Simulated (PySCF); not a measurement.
**CASCI(3,5)/6-311++G(2d,2p) (sfX2C, Cartesian functions) run of [C2H4]+ (SMILES [CH2][CH2+])**

Aim: the vertical ionisation energy of [C2H4]+ at CASCI(3,5)/6-311++G(2d,2p) (sfX2C, Cartesian functions), from 2 runs. Input form: a Python script.

The results are computed with PySCF 2.14.0.

5 further runs of the same task are left out: 5 set aside as unsound or not needed.

## Step 1: Starting point

[C2H4]+ has 6 atoms, charge +1, and is taken as a doublet. As SMILES, `[CH2][CH2+]`. Geometry: relaxed at GFN2-xTB. This is one conformer, not always the lowest.

Bond lengths: C1–C2 1.307 Å, C1–H3 1.097 Å, C1–H4 1.098 Å, C2–H5 1.097 Å, C2–H6 1.097 Å. Angles: C1–C2–H5 125.0°, C1–C2–H6 125.1°, C2–C1–H3 125.1°, C2–C1–H4 125.0°, H5–C2–H6 109.9°, H3–C1–H4 109.9°.

## Step 2: A single-point energy at CASCI(3,5)/6-311++G(2d,2p) (sfX2C, Cartesian functions)

The input, input.py:

```python
from pyscf import gto, scf, mcscf

mol = gto.Mole()
mol.atom = '''
C
C 1 1.306999
H 1 1.096959 2 125.08147
H 1 1.097602 3 109.94619 2 179.93478
H 2 1.097145 1 125.02774 3 -149.52175
H 2 1.097171 5 109.90547 1 -179.97635
'''
mol.spin = 1
mol.basis = '6-311++g(2d,2p)'
mol.cart = True
mol.verbose = 4
mol.max_memory = 1860
mol.charge = 1
mol.build()

calc0 = scf.ROHF(mol)
calc0 = calc0.x2c()
calc0.max_cycle = 100
calc0.kernel()
if not calc0.converged:
    calc0 = calc0.newton().run(calc0.mo_coeff, calc0.mo_occ)

cas = mcscf.CASCI(calc0, 5, 3)
cas.fix_spin_(ss=0.75)
cas.natorb = True
cas.kernel()
energy = cas.e_tot
print(f'total energy: {energy:.8f} hartree')
```

Command:

```
$ OMP_NUM_THREADS=1 python input.py
```

Log:

```text
PySCF version 2.14.0

[INPUT] num. atoms = 6
[INPUT] num. electrons = 15
[INPUT] charge = 1
[INPUT] spin (= nelec alpha-beta = 2S) = 1
[INPUT] symmetry False subgroup None
[INPUT] Mole.unit = angstrom
[INPUT] Cartesian GTO integrals (6d 10f)
[INPUT] Symbol           X                Y                Z      unit          X                Y                Z       unit  Magmom
[INPUT]  1 C      0.000000000000   0.000000000000   0.000000000000 AA    0.000000000000   0.000000000000   0.000000000000 Bohr   0.0
[INPUT]  2 C      1.306999000000   0.000000000000   0.000000000000 AA    2.469870155080   0.000000000000   0.000000000000 Bohr   0.0
[INPUT]  3 H     -0.630466900796   0.000000000000   0.897680641811 AA   -1.191409773107   0.000000000000   1.696370560346 Bohr   0.0
[INPUT]  4 H     -0.629123974143  -0.001174456704  -0.899406357668 AA   -1.188872009529  -0.002219401515  -1.699631690685 Bohr   0.0
[INPUT]  5 H      1.936730568821   0.455690647091  -0.774281173999 AA    3.659890352144   0.861130520528  -1.463179362265 Bohr   0.0
[INPUT]  6 H      1.937357610050  -0.455116634055   0.774145383881 AA    3.661075288336  -0.860045793098   1.462922756131 Bohr   0.0

nuclear repulsion = 33.4350975866125
number of shells = 46
number of NR pGTOs = 132
number of NR cGTOs = 98
basis = 6-311++g(2d,2p)
ecp = {}

******** <class 'pyscf.x2c.sfx2c1e.sfX2C1eROHF'> ********
method = sfX2C1eROHF
initial guess = minao
damping factor = 0
level_shift factor = 0
DIIS = <class 'pyscf.scf.diis.CDIIS'>
diis_start_cycle = 1
diis_space = 8
diis_damp = 0
SCF conv_tol = 1e-09
SCF conv_tol_grad = None
SCF max_cycles = 100
direct_scf = True
direct_scf_tol = 1e-13
num. doubly occ = 7  num. singly occ = 1

******** <class 'pyscf.x2c.sfx2c1e.SpinFreeX2CHelper'> ********
approx = 1e
xuncontract = 1
Set gradient conv threshold to 3.16228e-05
init E= -78.1903204140607
  HOMO = -0.246766245467031  LUMO = 0.0159703528010322  gap/eV = 7.14943
cycle= 1 E= -77.667026115255  delta_E= 0.523  |g|= 0.429  |ddm|=    1
  HOMO = -0.588288206403311  LUMO = -0.215936189596148  gap/eV = 10.13221
cycle= 2 E= -77.7394347104556  delta_E= -0.0724  |g|= 0.152  |ddm|= 0.271
  HOMO = -0.487811023263589  LUMO = -0.140637472793468  gap/eV = 9.44707
cycle= 3 E= -77.7477786869757  delta_E= -0.00834  |g|= 0.0357  |ddm|= 0.103
  HOMO = -0.48836914431944  LUMO = -0.136602769383424  gap/eV = 9.57205
cycle= 4 E= -77.7489672548876  delta_E= -0.00119  |g|= 0.00761  |ddm|= 0.0374
  HOMO = -0.489928734143788  LUMO = -0.136783312530053  gap/eV = 9.60958
cycle= 5 E= -77.7491141337383  delta_E= -0.000147  |g|= 0.00313  |ddm|= 0.0121
  HOMO = -0.490770337482262  LUMO = -0.13675419680677  gap/eV = 9.63327
cycle= 6 E= -77.7491426094041  delta_E= -2.85e-05  |g|= 0.000883  |ddm|= 0.00659
  HOMO = -0.490844111419049  LUMO = -0.13668499507776  gap/eV = 9.63716
cycle= 7 E= -77.7491441383509  delta_E= -1.53e-06  |g|= 0.000171  |ddm|= 0.00195
  HOMO = -0.490866531933829  LUMO = -0.136693821642089  gap/eV = 9.63753
cycle= 8 E= -77.7491441647908  delta_E= -2.64e-08  |g|= 2.55e-05  |ddm|= 0.000703
  HOMO = -0.490863944964069  LUMO = -0.136693172633969  gap/eV = 9.63748
cycle= 9 E= -77.7491441653454  delta_E= -5.55e-10  |g|= 5.37e-06  |ddm|= 0.000327
  HOMO = -0.49086351841782  LUMO = -0.13669300283491  gap/eV = 9.63747
Extra cycle  E= -77.7491441653659  delta_E= -2.05e-11  |g|= 2.09e-06  |ddm|= 8.93e-05
converged SCF energy = -77.7491441653659

******** <class 'pyscf.mcscf.casci.CASCI'> ********
CAS (2e+1e, 5o), ncore = 6, nvir = 87
natorb = True
canonicalization = True
sorting_mo_energy = False
******** <class 'pyscf.fci.addons.SpinPenaltyFCISolver'> ********
max. cycles = 200
conv_tol = 1e-08
davidson only = True
linear dependence = 1e-12
level shift = 0.001
max iter space = 12
nroots = 1
pspace_size = 400
spin = None
Natural occ [1.99765222e+00 9.98913917e-01 3.42221178e-03 6.01540611e-06
 5.63710215e-06]
Natural orbital (expansion on meta-Lowdin AOs) in CAS space
               #1        #2        #3        #4        #5
0  C 1s         -0.00000   0.00000   0.00000   0.00045  -0.00100
0  C 2s          0.00011  -0.00026  -0.00021   0.16278  -0.11799
0  C 3s         -0.00003   0.00002   0.00008   0.01687  -0.04308
0  C 4s          0.00003  -0.00001   0.00005   0.10736  -0.16314
0  C 5s          0.00002  -0.00000   0.00003   0.05794  -0.18676
0  C 2px         0.00026  -0.00025  -0.00020  -0.00382  -0.10501
0  C 2py         0.15753   0.68348   0.61288   0.00003  -0.00004
0  C 2pz         0.50611  -0.06632  -0.03938   0.00019  -0.00036
0  C 3px        -0.00001  -0.00000  -0.00011  -0.11494  -0.04306
0  C 3py         0.01712  -0.00773  -0.26952  -0.00001   0.00000
0  C 3pz        -0.01635   0.00319  -0.02720  -0.00015  -0.00011
0  C 4px        -0.00001   0.00000   0.00006   0.17989  -0.01258
0  C 4py         0.00522   0.01182  -0.07705   0.00003  -0.00003
0  C 4pz         0.01357   0.00064   0.00165   0.00032  -0.00006
0  C 5px         0.00001  -0.00000  -0.00007  -0.35260  -0.01617
0  C 5py        -0.00572  -0.00686   0.05248  -0.00003   0.00001
0  C 5pz        -0.00331   0.00080  -0.00819  -0.00054   0.00013
0  C 3dxx       -0.00003   0.00001  -0.00002  -0.01895   0.01276
0  C 3dxy        0.01184   0.04760  -0.05605  -0.00005   0.00004
0  C 3dxz       -0.01743   0.02123  -0.01625   0.00009  -0.00006
0  C 3dyy       -0.00001  -0.00001  -0.00003  -0.04203   0.06174
0  C 3dyz       -0.00004  -0.00001   0.00001   0.01149   0.00731
0  C 3dzz        0.00006  -0.00001  -0.00001   0.01633   0.01603
0  C 4dxx       -0.00004   0.00002   0.00006   0.03604  -0.04738
0  C 4dxy       -0.00251  -0.00002  -0.03212  -0.00002   0.00002
0  C 4dxz        0.01550  -0.00587   0.00133   0.00001   0.00000
0  C 4dyy       -0.00002   0.00001   0.00006   0.02993  -0.06071
0  C 4dyz        0.00000  -0.00001   0.00000   0.00786   0.00488
0  C 4dzz       -0.00001   0.00000   0.00007   0.00984  -0.04992
1  C 1s         -0.00000   0.00000   0.00000  -0.00045  -0.00100
1  C 2s         -0.00005   0.00016  -0.00011  -0.16280  -0.11793
1  C 3s         -0.00001   0.00001   0.00004  -0.01648  -0.04279
1  C 4s          0.00001   0.00000   0.00002  -0.10747  -0.16360
1  C 5s          0.00001  -0.00000   0.00003  -0.05794  -0.18691
1  C 2px        -0.00041   0.00006   0.00004  -0.00382   0.10500
1  C 2py         0.39222   0.55576  -0.50852  -0.00004   0.00011
1  C 2pz        -0.35678   0.40334  -0.34436   0.00018  -0.00011
1  C 3px         0.00004  -0.00002   0.00001  -0.11461   0.04335
1  C 3py        -0.02305   0.00829  -0.21863  -0.00004   0.00007
1  C 3pz         0.00545   0.00116  -0.15997  -0.00020   0.00006
1  C 4px        -0.00002   0.00001   0.00002   0.18032   0.01270
1  C 4py         0.01138   0.01052   0.06560  -0.00001   0.00001
1  C 4pz        -0.00906   0.00544   0.04045   0.00031  -0.00011
1  C 5px        -0.00001  -0.00000  -0.00007  -0.35288   0.01629
1  C 5py        -0.00661  -0.00551  -0.04111   0.00002   0.00001
1  C 5pz        -0.00004  -0.00417  -0.03365  -0.00053   0.00017
1  C 3dxx       -0.00001   0.00000  -0.00000   0.01908   0.01281
1  C 3dxy       -0.00137  -0.05179  -0.05657  -0.00005   0.00001
1  C 3dxz       -0.02104  -0.00579  -0.01439   0.00008   0.00003
1  C 3dyy       -0.00001  -0.00000  -0.00001   0.03380   0.04579
1  C 3dyz       -0.00002  -0.00001  -0.00001  -0.03437  -0.03589
1  C 3dzz        0.00002  -0.00000  -0.00000  -0.00838   0.03170
1  C 4dxx       -0.00001   0.00000   0.00002  -0.03591  -0.04718
1  C 4dxy       -0.00569   0.00299  -0.02702  -0.00002   0.00001
1  C 4dxz        0.01464  -0.00505  -0.01742   0.00004   0.00001
1  C 4dyy       -0.00000   0.00001   0.00003  -0.02926  -0.05475
1  C 4dyz       -0.00000  -0.00000  -0.00001  -0.01082  -0.01159
1  C 4dzz       -0.00001   0.00000   0.00003  -0.00986  -0.05535
2  H 1s          0.32762  -0.11227   0.10797   0.16444  -0.17750
2  H 2s          0.01591  -0.00154  -0.02588  -0.31652   0.33422
2  H 3s         -0.02234   0.00155   0.02038  -0.10928   0.20447
2  H 4s          0.00371  -0.00245  -0.00005   0.03689  -0.11085
2  H 2px         0.01009  -0.00311  -0.01035  -0.02749  -0.00742
2  H 2py        -0.00137   0.00369   0.06824   0.00409   0.00261
2  H 2pz        -0.01433   0.00528  -0.00331   0.00421  -0.02175
2  H 3px        -0.00364   0.00244  -0.00810  -0.01377   0.00090
2  H 3py        -0.00159  -0.00389   0.02148   0.00300   0.00212
2  H 3pz         0.00342  -0.00356   0.00609   0.00254  -0.01569
3  H 1s         -0.32842   0.11244  -0.10832   0.16481  -0.17792
3  H 2s         -0.01592   0.00153   0.02574  -0.31698   0.33451
3  H 3s          0.02234  -0.00153  -0.02063  -0.10928   0.20443
3  H 4s         -0.00371   0.00245   0.00013   0.03679  -0.11082
3  H 2px        -0.01011   0.00308   0.01039  -0.02751  -0.00742
3  H 2py        -0.00138   0.00372   0.06818  -0.00410  -0.00261
3  H 2pz        -0.01437   0.00532  -0.00338  -0.00431   0.02179
3  H 3px         0.00362  -0.00243   0.00810  -0.01377   0.00088
3  H 3py        -0.00158  -0.00389   0.02147  -0.00300  -0.00212
3  H 3pz         0.00345  -0.00356   0.00607  -0.00258   0.01571
4  H 1s          0.32801  -0.11233  -0.10820  -0.16435  -0.17784
4  H 2s          0.01591  -0.00154   0.02581   0.31605   0.33429
4  H 3s         -0.02234   0.00154  -0.02054   0.10902   0.20444
4  H 4s          0.00371  -0.00245   0.00010  -0.03718  -0.11130
4  H 2px        -0.01009   0.00309  -0.01037  -0.02692   0.00797
4  H 2py        -0.00846   0.00588  -0.05711  -0.00667  -0.00869
4  H 2pz         0.01168  -0.00269  -0.03743   0.00089   0.02001
4  H 3px         0.00364  -0.00244  -0.00810  -0.01380  -0.00094
4  H 3py         0.00038  -0.00516  -0.02160  -0.00414  -0.00619
4  H 3pz        -0.00376   0.00110  -0.00563   0.00067   0.01473
5  H 1s         -0.32817   0.11241   0.10811  -0.16490  -0.17749
5  H 2s         -0.01593   0.00153  -0.02582   0.31694   0.33408
5  H 3s          0.02235  -0.00155   0.02047   0.10925   0.20445
5  H 4s         -0.00371   0.00245  -0.00007  -0.03725  -0.11128
5  H 2px         0.01012  -0.00311   0.01034  -0.02697   0.00796
5  H 2py        -0.00845   0.00586  -0.05716   0.00667   0.00871
5  H 2pz         0.01167  -0.00269  -0.03743  -0.00095  -0.01999
5  H 3px        -0.00364   0.00244   0.00810  -0.01382  -0.00094
5  H 3py         0.00037  -0.00516  -0.02161   0.00414   0.00618
5  H 3pz        -0.00377   0.00110  -0.00564  -0.00070  -0.01470
<CAS-nat-orb|mo-hf>  7      7        0.99986649
<CAS-nat-orb|mo-hf>  8      8        0.99986649
<CAS-nat-orb|mo-hf>  9      9        0.99999987
<CAS-nat-orb|mo-hf>  10     11       0.99999997
<CAS-nat-orb|mo-hf>  11     10       0.99999990
CASCI converged
CASCI E = -77.7503482062461  E(CI) = -3.47973017813398  S^2 = 0.7500000
total energy: -77.75034821 hartree
```

It took 2.9 s on 1 thread of Arm Neoverse V1, shared host; peak memory 0.21 GiB.

(Part 1 of 2 ends here.)
